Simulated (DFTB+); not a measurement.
# DFTB2 run of P4H4 (cyclo-(PH)4)

What is the vertical ionisation energy of P4H4 (cyclo-(PH)4) at DFTB2? 

The calculation is run with DFTB+ 25.1.

9 further runs of the same task are left out: 9 set aside as unsound or not needed.

## (1) Starting point

P4H4: 8 atoms, total charge 0, spin state singlet. Geometry: relaxed at GFN2-xTB.

Bond lengths: P1–P2 2.235 Å, P2–P3 2.234 Å, P1–P4 2.203 Å, P3–P4 2.202 Å, P1–H5 1.396 Å, P2–H6 1.402 Å, P3–H7 1.396 Å, P4–H8 1.397 Å. Some angles: P1–P2–P3 84.8°, P2–P1–P4 88.0°, P2–P3–P4 88.0°, P1–P4–P3 86.4°, P1–P2–H6 94.8°, P3–P2–H6 94.7°, P2–P1–H5 96.3°, P4–P1–H5 95.7°, P2–P3–H7 96.6°, P4–P3–H7 95.5°.

## (2) Energy and forces at DFTB2

The input, geo.gen:

```
8 C
P H
   1  1     -0.491250     -0.872080     -1.274750
   2  1     -0.379150     -1.353090      0.904510
   3  1      1.323920      0.092240      0.930150
   4  1      0.406940      1.084400     -0.809240
   5  2     -1.813720     -0.424160     -1.265890
   6  2     -1.340150     -0.405100      1.284610
   7  2      0.783400      0.961220      1.880180
   8  2      1.510010      0.916570     -1.649580
```

The input, dftb_in.hsd:

```
Geometry = GenFormat {
  <<< "geo.gen"
}
Hamiltonian = DFTB {
  SCC = Yes
  SlaterKosterFiles = Type2FileNames {
    Prefix = "slakos/"
    Separator = ""
    Suffix = ".spl"
    LowerCaseTypeName = Yes
  }
  MaxAngularMomentum = {
    P = "d"
    H = "s"
  }
  SCCTolerance = 1e-08
  MaxSCCIterations = 300
  Filling = Fermi {
    Temperature [K] = 300
  }
  SpinPolarisation = Colinear {
    UnpairedElectrons = 0
  }
  SpinConstants = {
    ShellResolvedSpin = No
    P = -0.015
    H = -0.072
  }
}
Analysis = {
  PrintForces = Yes
}
Options = {
  WriteResultsTag = Yes
}
InputVersion = 25.1
```

Command:

```console
dftb+ > output.log
```

The program printed:

```text
|  DFTB+ development version (commit: a23bfb2)

Reading input file 'dftb_in.hsd'
Parser version: 14

--------------------------------------------------------------------------------
Reading SK-files:
./slakos/pp.spl
./slakos/ph.spl
./slakos/hh.spl
Done.

Processed input in HSD format written to 'dftb_pin.hsd'

Starting initialization...
--------------------------------------------------------------------------------
OpenMP threads:              1
Chosen random seed:          327484782
Current stacksize:           unlimited
Mode:                        Static calculation
Self consistent charges:     Yes
SCC-tolerance:                 0.100000E-07
Max. scc iterations:                    300
Shell resolved Hubbard:      No
Spin polarisation:           Yes
Nr. of up electrons:            12.000000
Nr. of down electrons:          12.000000
Periodic boundaries:         No
Electronic solver:           Relatively robust
Mixer:                       Broyden mixer
Mixing parameter:                  0.200000
Nr. of chrg. vec. in memory:            300
Max. SCC-cycles:                        300
Electronic temperature:              0.950045E-03 H      0.258520E-01 eV
Initial charges:             Set automatically (system chrg:   0.000E+00)
Included shells:             P:  s, p, d
                             H:  s
Spin coupling constants:     P   1(s)-1(s):  -0.150000E-01
                             P   1(s)-2(p):  -0.150000E-01
                             P   1(s)-3(d):  -0.150000E-01
                             P   2(p)-1(s):  -0.150000E-01
                             P   2(p)-2(p):  -0.150000E-01
                             P   2(p)-3(d):  -0.150000E-01
                             P   3(d)-1(s):  -0.150000E-01
                             P   3(d)-2(p):  -0.150000E-01
                             P   3(d)-3(d):  -0.150000E-01
                             H   1(s)-1(s):  -0.720000E-01
Extra options:
                             Mulliken analysis
                             Force calculation
Force type                   original

--------------------------------------------------------------------------------

***  Geometry step: 0

 iSCC Total electronic   Diff electronic      SCC error
    1   -0.87612836E+01    0.00000000E+00    0.14666262E+00
    2   -0.87615019E+01   -0.87612836E+01    0.28222755E-01
    3   -0.87618230E+01   -0.21836541E-03    0.16740388E-01
    4   -0.87620126E+01   -0.32102988E-03    0.41587458E-02
    5   -0.87620167E+01   -0.18958968E-03    0.57455283E-03
    6   -0.87620168E+01   -0.41274349E-05    0.18799854E-03
    7   -0.87620168E+01   -0.10776888E-06    0.26510524E-04
    8   -0.87620168E+01   -0.12803596E-07    0.28392274E-05
    9   -0.87620168E+01   -0.22191671E-09    0.34725668E-06
   10   -0.87620168E+01   -0.33857361E-11    0.19379269E-06
   11   -0.87620168E+01   -0.17763568E-13    0.57837664E-08

Total Energy:                       -8.6824398339 H         -236.2612 eV
Extrapolated to 0K:                 -8.6824398339 H         -236.2612 eV
Total Mermin free energy:           -8.6824398339 H         -236.2612 eV
Force related energy:               -8.6824398339 H         -236.2612 eV

--------------------------------------------------------------------------------
--------------------------------------------------------------------------------
SCC                                    +       0.02 ( 88.0%)       0.03 ( 90.6%)
--------------------------------------------------------------------------------
Missing                                +       0.00 ( 12.0%)       0.00 (  9.4%)
Total                                  =       0.02 (100.0%)       0.03 (100.0%)
--------------------------------------------------------------------------------
```

detailed.out:

```text
Fermi distribution function

Calculation with static geometry

********************************************************************************
 iSCC Total electronic   Diff electronic      SCC error
   11   -0.87620168E+01   -0.17763568E-13    0.57837664E-08
********************************************************************************

 Total charge:    -0.00000000

 Atomic gross charges (e)
 Atom           Charge
    1      -0.02696319
    2      -0.03686625
    3      -0.02705914
    4      -0.03827115
    5       0.03217162
    6       0.03377705
    7       0.03218835
    8       0.03102271

Nr. of electrons (up):     12.00000000
Atom populations (up)
 Atom       Population
    1       2.51348159
    2       2.51843313
    3       2.51352957
    4       2.51913558
    5       0.48391419
    6       0.48311148
    7       0.48390583
    8       0.48448865

l-shell populations (up)
 Atom Sh.   l       Population
    1   1   0       0.85305267
    1   2   1       1.59947122
    1   3   2       0.06095770
    2   1   0       0.85835080
    2   2   1       1.60514909
    2   3   2       0.05493324
    3   1   0       0.85293214
    3   2   1       1.59956221
    3   3   2       0.06103521
    4   1   0       0.85238412
    4   2   1       1.59931606
    4   3   2       0.06743540
    5   1   0       0.48391419
    6   1   0       0.48311148
    7   1   0       0.48390583
    8   1   0       0.48448865

Orbital populations (up)
 Atom Sh.   l   m       Population  Label
    1   1   0   0       0.85305267  s
    1   2   1  -1       0.54693538  p_y
    1   2   1   0       0.54087970  p_z
    1   2   1   1       0.51165614  p_x
    1   3   2  -2      -0.00327697  d_xy
    1   3   2  -1       0.02716940  d_yz
    1   3   2   0      -0.00450328  d_z2
    1   3   2   1       0.01496671  d_xz
    1   3   2   2       0.02660183  d_x2-y2
    2   1   0   0       0.85835080  s
    2   2   1  -1       0.62537071  p_y
    2   2   1   0       0.49709250  p_z
    2   2   1   1       0.48268588  p_x
    2   3   2  -2      -0.00863913  d_xy
    2   3   2  -1       0.01572259  d_yz
    2   3   2   0       0.00838723  d_z2
    2   3   2   1       0.01539677  d_xz
    2   3   2   2       0.02406579  d_x2-y2
    3   1   0   0       0.85293214  s
    3   2   1  -1       0.50483422  p_y
    3   2   1   0       0.47950050  p_z
    3   2   1   1       0.61522750  p_x
    3   3   2  -2       0.00569441  d_xy
    3   3   2  -1       0.01988457  d_yz
    3   3   2   0       0.00933740  d_z2
    3   3   2   1       0.00939947  d_xz
    3   3   2   2       0.01671937  d_x2-y2
    4   1   0   0       0.85238412  s
    4   2   1  -1       0.56877073  p_y
    4   2   1   0       0.49004702  p_z
    4   2   1   1       0.54049832  p_x
    4   3   2  -2       0.00485780  d_xy
    4   3   2  -1       0.01876208  d_yz
    4   3   2   0       0.00680073  d_z2
    4   3   2   1       0.02133347  d_xz
    4   3   2   2       0.01568133  d_x2-y2
    5   1   0   0       0.48391419  s
    6   1   0   0       0.48311148  s
    7   1   0   0       0.48390583  s
    8   1   0   0       0.48448865  s

Nr. of electrons (down):     12.00000000
Atom populations (down)
 Atom       Population
    1       2.51348159
    2       2.51843313
    3       2.51352957
    4       2.51913558
    5       0.48391419
    6       0.48311148
    7       0.48390583
    8       0.48448865

l-shell populations (down)
 Atom Sh.   l       Population
    1   1   0       0.85305267
    1   2   1       1.59947122
    1   3   2       0.06095770
    2   1   0       0.85835080
    2   2   1       1.60514909
    2   3   2       0.05493324
    3   1   0       0.85293214
    3   2   1       1.59956221
    3   3   2       0.06103521
    4   1   0       0.85238412
    4   2   1       1.59931606
    4   3   2       0.06743540
    5   1   0       0.48391419
    6   1   0       0.48311148
    7   1   0       0.48390583
    8   1   0       0.48448865

Orbital populations (down)
 Atom Sh.   l   m       Population  Label
    1   1   0   0       0.85305267  s
    1   2   1  -1       0.54693538  p_y
    1   2   1   0       0.54087970  p_z
    1   2   1   1       0.51165614  p_x
    1   3   2  -2      -0.00327697  d_xy
    1   3   2  -1       0.02716940  d_yz
    1   3   2   0      -0.00450328  d_z2
    1   3   2   1       0.01496671  d_xz
    1   3   2   2       0.02660183  d_x2-y2
    2   1   0   0       0.85835080  s
    2   2   1  -1       0.62537071  p_y
    2   2   1   0       0.49709250  p_z
    2   2   1   1       0.48268588  p_x
    2   3   2  -2      -0.00863913  d_xy
    2   3   2  -1       0.01572259  d_yz
    2   3   2   0       0.00838723  d_z2
    2   3   2   1       0.01539677  d_xz
    2   3   2   2       0.02406579  d_x2-y2
    3   1   0   0       0.85293214  s
    3   2   1  -1       0.50483422  p_y
    3   2   1   0       0.47950050  p_z
    3   2   1   1       0.61522750  p_x
    3   3   2  -2       0.00569441  d_xy
    3   3   2  -1       0.01988457  d_yz
    3   3   2   0       0.00933740  d_z2
    3   3   2   1       0.00939947  d_xz
    3   3   2   2       0.01671937  d_x2-y2
    4   1   0   0       0.85238412  s
    4   2   1  -1       0.56877073  p_y
    4   2   1   0       0.49004702  p_z
    4   2   1   1       0.54049832  p_x
    4   3   2  -2       0.00485780  d_xy
    4   3   2  -1       0.01876208  d_yz
    4   3   2   0       0.00680073  d_z2
    4   3   2   1       0.02133347  d_xz
    4   3   2   2       0.01568133  d_x2-y2
    5   1   0   0       0.48391419  s
    6   1   0   0       0.48311148  s
    7   1   0   0       0.48390583  s
    8   1   0   0       0.48448865  s

Spin  up
Fermi level:                        -0.1610167518 H           -4.3815 eV
Band energy:                        -4.3469927555 H         -118.2877 eV
TS:                                  0.0000000000 H            0.0000 eV
Band free energy (E-TS):            -4.3469927555 H         -118.2877 eV
Extrapolated E(0K):                 -4.3469927555 H         -118.2877 eV
Input / Output electrons (up):     12.0000000000     12.0000000000

Spin  down
Fermi level:                        -0.1610167518 H           -4.3815 eV
Band energy:                        -4.3469927555 H         -118.2877 eV
TS:                                  0.0000000000 H            0.0000 eV
Band free energy (E-TS):            -4.3469927555 H         -118.2877 eV
Extrapolated E(0K):                 -4.3469927555 H         -118.2877 eV
Input / Output electrons (down):     12.0000000000     12.0000000000

Energy H0:                          -8.7625484624 H         -238.4411 eV
Energy SCC:                          0.0005316515 H            0.0145 eV
Energy SPIN:                         0.0000000000 H            0.0000 eV
Total Electronic energy:            -8.7620168109 H         -238.4266 eV
Repulsive energy:                    0.0795769771 H            2.1654 eV
Total energy:                       -8.6824398339 H         -236.2612 eV
Extrapolated to 0:                  -8.6824398339 H         -236.2612 eV
Total Mermin free energy:           -8.6824398339 H         -236.2612 eV
Force related energy:               -8.6824398339 H         -236.2612 eV

Non-constrained calculation

SCC converged

Total Forces
    1     -0.003210583703     -0.016405956141     -0.018952677184
    2     -0.001395870312     -0.022573985147      0.011113521573
    3      0.022499541596     -0.002747586233      0.011650325860
    4     -0.002024156925      0.021752433307     -0.008092297299
    5     -0.015543576352      0.001453517666     -0.004291784388
    6     -0.011137349210      0.005302337010      0.006736621387
    7     -0.001105527113      0.008969610195      0.013389242363
    8      0.011917522021      0.004249629343     -0.011552952312

Maximal derivative component:        0.225740E-01 au

Dipole moment:   -0.10531513    0.11611575    0.03559671 au
Dipole moment:   -0.26768439    0.29513681    0.09047781 Debye
```

Wall time 0.1 s (1 thread of Intel Xeon Platinum 8259CL at 2.50GHz (Skylake/Cascade Lake), shared host).

(Continued in part 2 of 2.)
